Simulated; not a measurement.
Nudged elastic band run: H₈Si₂

input.yaml

```yaml
crystal:
  periodic: [false, false, false]
  atoms:
    - { symbol: Si, position_ang: [-1.103732, -0.771995, -0.20827] }
    - { symbol: Si, position_ang: [-0.084727, 1.341419, -0.216525] }
    - { symbol: H, position_ang: [-0.128303, -1.831975, -0.604022] }
    - { symbol: H, position_ang: [-1.628241, -1.088389, 1.155003] }
    - { symbol: H, position_ang: [-2.243824, -0.79118, -1.174774] }
    - { symbol: H, position_ang: [2.461639, -0.835415, 1.06279] }
    - { symbol: H, position_ang: [2.318256, -1.454693, 0.645615] }
    - { symbol: H, position_ang: [0.91463, 1.451678, 0.888375] }
    - { symbol: H, position_ang: [0.612108, 1.575102, -1.517896] }
    - { symbol: H, position_ang: [-1.117805, 2.405551, -0.030296] }
basis:
  gaussian: { orbitals: def2-SVPD }
hamiltonian:
  xc: pbe0
  dispersion: d4
neb:
  order_check: false
  images: 7
  f_tol: 0.05
  max_iterations: 60
  final_atoms:
    - { symbol: Si, position_ang: [-0.59477363, -1.87607093, -0.13860846] }
    - { symbol: Si, position_ang: [0.59377314, 1.87726034, 0.1385979] }
    - { symbol: H, position_ang: [-1.4030588, -3.03836844, -0.60933334] }
    - { symbol: H, position_ang: [-1.08719113, -1.43414632, 1.19778624] }
    - { symbol: H, position_ang: [-0.73055309, -0.75526493, -1.11505677] }
    - { symbol: H, position_ang: [1.15632209, 0.66337051, 0.80171188] }
    - { symbol: H, position_ang: [0.83849409, -2.27615195, -0.03776168] }
    - { symbol: H, position_ang: [1.24954495, 3.09266948, 0.70447512] }
    - { symbol: H, position_ang: [0.85346378, 1.8061441, -1.32809591] }
    - { symbol: H, position_ang: [-0.8760204, 1.94066113, 0.38628502] }
  initial_path:
    images:
      - { positions_ang: [[-1.103732, -0.771995, -0.20827], [-0.084727, 1.341419, -0.216525], [-0.128303, -1.831975, -0.604022], [-1.628241, -1.088389, 1.155003], [-2.243824, -0.79118, -1.174774], [2.461639, -0.835415, 1.06279], [2.318256, -1.454693, 0.645615], [0.91463, 1.451678, 0.888375], [0.612108, 1.575102, -1.517896], [-1.117805, 2.405551, -0.030296]] }
      - { positions_ang: [[-1.03843518, -0.83639974, -0.18879747], [0.00241299, 1.33338659, -0.18228612], [-0.12453812, -1.86293048, -0.70614353], [-1.45000005, -1.19471805, 1.17961889], [-2.23971196, -0.87134597, -1.03769589], [2.19160248, -0.65808805, 0.90050941], [1.97954878, -1.34129476, 0.58592514], [0.8785704, 1.49387743, 0.9829399], [0.78936016, 1.51899779, -1.41284222], [-0.9888085, 2.41861824, -0.1212281]] }
      - { positions_ang: [[-0.97313835, -0.90080449, -0.16932494], [0.08955297, 1.32535417, -0.14804723], [-0.12077324, -1.89388596, -0.80826506], [-1.2717591, -1.30104709, 1.20423478], [-2.23559992, -0.95151194, -0.90061778], [1.92156596, -0.48076111, 0.73822882], [1.64084156, -1.22789652, 0.52623528], [0.8425108, 1.53607687, 1.0775048], [0.96661232, 1.46289358, -1.30778845], [-0.85981199, 2.43168549, -0.21216021]] }
      - { positions_ang: [[-0.90784153, -0.96520923, -0.14985242], [0.17669296, 1.31732176, -0.11380835], [-0.11700836, -1.92484145, -0.9103866], [-1.09351815, -1.40737614, 1.22885067], [-2.23148788, -1.03167791, -0.76353968], [1.65152944, -0.30343416, 0.57594823], [1.30213435, -1.11449828, 0.46654542], [0.80645119, 1.5782763, 1.1720697], [1.14386448, 1.40678938, -1.20273467], [-0.73081549, 2.44475273, -0.30309231]] }
      - { positions_ang: [[-0.84254471, -1.02961398, -0.13037989], [0.26383294, 1.30928935, -0.07956946], [-0.11324349, -1.95579693, -1.01250813], [-0.91527721, -1.51370519, 1.25346656], [-2.22737584, -1.11184388, -0.62646157], [1.38149292, -0.12610721, 0.41366763], [0.96342713, -1.00110004, 0.40685556], [0.77039159, 1.62047573, 1.2666346], [1.32111664, 1.35068517, -1.0976809], [-0.60181898, 2.45781998, -0.39402441]] }
      - { positions_ang: [[-0.78060194, -1.24122822, -0.13243703], [0.34631799, 1.4512821, -0.02502762], [-0.43569731, -2.2264398, -0.91171443], [-0.95825569, -1.49381547, 1.23954648], [-1.85317015, -1.02269915, -0.74861037], [1.32520022, 0.07126222, 0.5106787], [0.93219387, -1.31986302, 0.29570125], [0.89017993, 1.98852417, 1.12609473], [1.20420342, 1.4645499, -1.15528465], [-0.67036934, 2.32853027, -0.19894705]] }
      - { positions_ang: [[-0.71865917, -1.45284245, -0.13449418], [0.42880304, 1.59327484, 0.02951422], [-0.75815114, -2.49708268, -0.81092073], [-1.00123417, -1.47392575, 1.2256264], [-1.47896446, -0.93355441, -0.87075917], [1.26890751, 0.26863165, 0.60768976], [0.90096061, -1.63862599, 0.18454694], [1.00996827, 2.35657261, 0.98555486], [1.08729021, 1.57841464, -1.2128884], [-0.73891969, 2.19924056, -0.00386969]] }
      - { positions_ang: [[-0.6567164, -1.66445669, -0.13655132], [0.51128809, 1.73526759, 0.08405606], [-1.08060497, -2.76772556, -0.71012704], [-1.04421265, -1.45403603, 1.21170632], [-1.10475878, -0.84440967, -0.99290797], [1.2126148, 0.46600108, 0.70470082], [0.86972735, -1.95738897, 0.07339263], [1.12975661, 2.72462105, 0.84501499], [0.97037699, 1.69227937, -1.27049216], [-0.80747005, 2.06995084, 0.19120766]] }
      - { positions_ang: [[-0.59477363, -1.87607093, -0.13860846], [0.59377314, 1.87726034, 0.1385979], [-1.4030588, -3.03836844, -0.60933334], [-1.08719113, -1.43414632, 1.19778624], [-0.73055309, -0.75526493, -1.11505677], [1.15632209, 0.66337051, 0.80171188], [0.83849409, -2.27615195, -0.03776168], [1.24954495, 3.09266948, 0.70447512], [0.85346378, 1.8061441, -1.32809591], [-0.8760204, 1.94066113, 0.38628502]] }
```

Run as:

```bash
$ dft run input.yaml --threads 2 --pin off --max-ram 3072MiB --backend cpu --events-out ev --progress --plain --runs-dir out
```

Output, in part (warnings, iteration lines, the closing report on the highest movable image, with atoms numbered from 0):

```
NEB end point (image 0): max|allowed force component| = 2.683e-3 eV/Å (the criterion of neb.relax_end_points is 1.000e-2)
NEB end point (image 8): max|allowed force component| = 1.556e-2 eV/Å (the criterion of neb.relax_end_points is 1.000e-2)
NEB iter   1: max|band force component| = 1.005e1 eV/Å  barrier→ = 7.5288 eV  barrier← = 7.7145 eV  Δτ_max = 0.2000 Å  (244 SCF iters)
NEB iter   2: max|band force component| = 4.316e0 eV/Å  barrier→ = 5.2492 eV  barrier← = 5.4349 eV  Δτ_max = 0.2000 Å  (201 SCF iters)
NEB iter   3: max|band force component| = 2.333e0 eV/Å  barrier→ = 3.4215 eV  barrier← = 3.6072 eV  Δτ_max = 0.2000 Å  (185 SCF iters)
NEB iter   4: max|band force component| = 1.125e0 eV/Å  barrier→ = 2.2886 eV  barrier← = 2.4743 eV  Δτ_max = 0.2000 Å  (177 SCF iters)
NEB iter   5: max|band force component| = 3.293e0 eV/Å  barrier→ = 2.9430 eV  barrier← = 3.1287 eV  Δτ_max = 0.1033 Å  (178 SCF iters)
NEB iter   6: max|band force component| = 1.716e0 eV/Å  barrier→ = 3.2007 eV  barrier← = 3.3864 eV  Δτ_max = 0.1026 Å  (171 SCF iters)
NEB iter   7: max|band force component| = 6.985e-1 eV/Å  barrier→ = 3.1715 eV  barrier← = 3.3571 eV  Δτ_max = 0.2000 Å  (172 SCF iters)
NEB iter   8: max|band force component| = 9.845e-1 eV/Å  barrier→ = 3.0000 eV  barrier← = 3.1857 eV  Δτ_max = 0.2000 Å  (176 SCF iters)
NEB iter   9: max|band force component| = 1.482e0 eV/Å  barrier→ = 2.8350 eV  barrier← = 3.0207 eV  Δτ_max = 0.0987 Å  (174 SCF iters)
NEB iter  10: max|band force component| = 5.072e-1 eV/Å  barrier→ = 2.6970 eV  barrier← = 2.8826 eV  Δτ_max = 0.1498 Å  (168 SCF iters)
NEB iter  11: max|band force component| = 1.209e0 eV/Å  barrier→ = 2.5729 eV  barrier← = 2.7586 eV  CI = image 4  Δτ_max = 0.1969 Å  (172 SCF iters)
NEB iter  12: max|band force component| = 1.144e0 eV/Å  barrier→ = 2.4434 eV  barrier← = 2.6290 eV  CI = image 4  Δτ_max = 0.2000 Å  (163 SCF iters)
NEB iter  13: max|band force component| = 1.027e0 eV/Å  barrier→ = 2.9606 eV  barrier← = 3.1463 eV  CI = image 4  Δτ_max = 0.2000 Å  (172 SCF iters)
NEB iter  14: max|band force component| = 6.663e-1 eV/Å  barrier→ = 3.0000 eV  barrier← = 3.1857 eV  CI = image 4  Δτ_max = 0.1209 Å  (170 SCF iters)
NEB iter  15: max|band force component| = 6.617e-1 eV/Å  barrier→ = 3.0048 eV  barrier← = 3.1904 eV  CI = image 4  Δτ_max = 0.0602 Å  (168 SCF iters)
NEB iter  16: max|band force component| = 4.888e-1 eV/Å  barrier→ = 2.9862 eV  barrier← = 3.1719 eV  CI = image 4  Δτ_max = 0.1204 Å  (167 SCF iters)
NEB iter  17: max|band force component| = 8.791e-2 eV/Å  barrier→ = 2.9609 eV  barrier← = 3.1466 eV  CI = image 4  Δτ_max = 0.1297 Å  (167 SCF iters)
NEB iter  18: max|band force component| = 2.011e-1 eV/Å  barrier→ = 2.9485 eV  barrier← = 3.1342 eV  CI = image 4  Δτ_max = 0.0652 Å  (165 SCF iters)
NEB iter  19: max|band force component| = 2.139e-1 eV/Å  barrier→ = 2.9393 eV  barrier← = 3.1250 eV  CI = image 4  Δτ_max = 0.0326 Å  (165 SCF iters)
NEB iter  20: max|band force component| = 1.501e-1 eV/Å  barrier→ = 2.9344 eV  barrier← = 3.1201 eV  CI = image 4  Δτ_max = 0.0326 Å  (167 SCF iters)
NEB iter  21: max|band force component| = 1.193e-1 eV/Å  barrier→ = 2.9294 eV  barrier← = 3.1151 eV  CI = image 4  Δτ_max = 0.0651 Å  (167 SCF iters)
NEB iter  22: max|band force component| = 1.128e-1 eV/Å  barrier→ = 2.9198 eV  barrier← = 3.1055 eV  CI = image 4  Δτ_max = 0.0652 Å  (166 SCF iters)
NEB iter  23: max|band force component| = 1.187e-1 eV/Å  barrier→ = 2.9112 eV  barrier← = 3.0969 eV  CI = image 4  Δτ_max = 0.0651 Å  (166 SCF iters)
NEB iter  24: max|band force component| = 1.194e-1 eV/Å  barrier→ = 2.9039 eV  barrier← = 3.0896 eV  CI = image 4  Δτ_max = 0.0652 Å  (164 SCF iters)
NEB iter  25: max|band force component| = 1.131e-1 eV/Å  barrier→ = 2.8983 eV  barrier← = 3.0840 eV  CI = image 4  Δτ_max = 0.1301 Å  (165 SCF iters)
NEB iter  26: max|band force component| = 1.405e-1 eV/Å  barrier→ = 2.8937 eV  barrier← = 3.0794 eV  CI = image 4  Δτ_max = 0.0651 Å  (170 SCF iters)
NEB iter  27: max|band force component| = 1.223e-1 eV/Å  barrier→ = 2.8919 eV  barrier← = 3.0776 eV  CI = image 4  Δτ_max = 0.0648 Å  (166 SCF iters)
NEB iter  28: max|band force component| = 6.375e-2 eV/Å  barrier→ = 2.8911 eV  barrier← = 3.0768 eV  CI = image 4  Δτ_max = 0.0648 Å  (167 SCF iters)
NEB iter  29: max|band force component| = 7.721e-2 eV/Å  barrier→ = 2.8891 eV  barrier← = 3.0747 eV  CI = image 4  Δτ_max = 0.0648 Å  (167 SCF iters)
NEB iter  30: max|band force component| = 6.563e-2 eV/Å  barrier→ = 2.8882 eV  barrier← = 3.0739 eV  CI = image 4  Δτ_max = 0.1290 Å  (163 SCF iters)
NEB iter  31: max|band force component| = 4.456e-2 eV/Å  barrier→ = 2.8880 eV  barrier← = 3.0736 eV  CI = image 4  Δτ_max = 0.0000 Å  (312 SCF iters)
Total energy: -15869.71921984 eV, -583.2014244470 hartree
Atom 0 at    -0.476826    -1.131381    -0.116577 Å, force     0.016289     0.006638    -0.018477 eV/Å
Atom 1 at     0.381196     1.378822    -0.017164 Å, force     0.002397    -0.003203     0.008435 eV/Å
Atom 2 at     0.110979    -2.158317    -1.034545 Å, force    -0.004012     0.009581     0.010871 eV/Å
Atom 3 at    -1.393872    -1.490418     1.004453 Å, force    -0.009921    -0.011796     0.009321 eV/Å
Atom 4 at    -1.387396    -0.339858    -1.069007 Å, force    -0.001511     0.001965     0.001264 eV/Å
Atom 5 at     0.750229    -0.352920     0.614106 Å, force    -0.002465    -0.000203    -0.001893 eV/Å
Atom 6 at     0.841993    -1.461415     0.948297 Å, force     0.000171     0.001913     0.000754 eV/Å
Atom 7 at     1.493626     2.017942     0.760392 Å, force    -0.003392    -0.003182    -0.004087 eV/Å
Atom 8 at     0.608140     1.569975    -1.478872 Å, force     0.000173    -0.000870    -0.004414 eV/Å
Atom 9 at    -0.928066     1.967673     0.388917 Å, force     0.002272    -0.000845    -0.001774 eV/Å
Dipole moment:     0.054827     0.054534     0.030215 e Å
```

The run converged. A structure lower than the first end lies on the path between it and the top, so the climb from that side starts below the end, which may itself be a saddle point or a shallow side well. Neighbouring images differ by up to 2.3 eV, so the band resolves the path poorly. A vibrational analysis at the climbing image gives one clearly imaginary mode, 1626i cm⁻¹: a first-order saddle point. The orbitals stay closed-shell, which can raise the energy where a bond breaks towards radicals; this wasn't checked here.

Final band (atoms are numbered from 1 in the order of the input):

```tsv
image	path coordinate (Å)	energy (kJ/mol)	Si1–Si2 (Å)	H6–H7 (Å)	Si1–H7 (Å)
0	0.00	0.0	2.35	0.76	3.59
1	0.97	-0.4	2.35	0.76	3.59
2	1.95	2.7	2.35	0.76	2.99
3	2.92	58.3	2.38	0.77	2.35
4	3.90	278.6	2.65	1.16	1.73
5	4.86	79.1	3.17	1.69	1.50
6	5.83	-4.3	3.66	2.10	1.49
7	6.79	-16.6	4.00	2.74	1.49
8	7.76	-17.9	3.95	3.07	1.49
```

Time of the run: 3.6 min on 2 threads of Intel(R) Xeon(R) 6975P-C (Granite Rapids), with other jobs on the host, peak memory 0.26 GiB.
